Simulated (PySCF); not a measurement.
Gas-phase reaction: C₂H₆ + 6 O + C₄H₆ (butadiene) → 3 CH₃COOH

Method: PySCF energies plus ideal-gas RRHO corrections (1 bar). Table values come from the NASA 1993 polynomials. † marks an energy on the PBE0/def2-TZVP geometry and frequencies. Open shells (unrestricted): O (multiplicity 3); the rest are closed-shell singlets. Spin-orbit splitting is ignored; it lowers the true energy and changes the entropy of O.

BLYP/def2-TZVP† gives ΔH°(298 K) = -2851.5 kJ.

### Question
What does PBE/def2-TZVP† give, and where does the table lie?

### Answer
PBE/def2-TZVP†: -3005.8 kJ. Table: -2817.9 kJ.
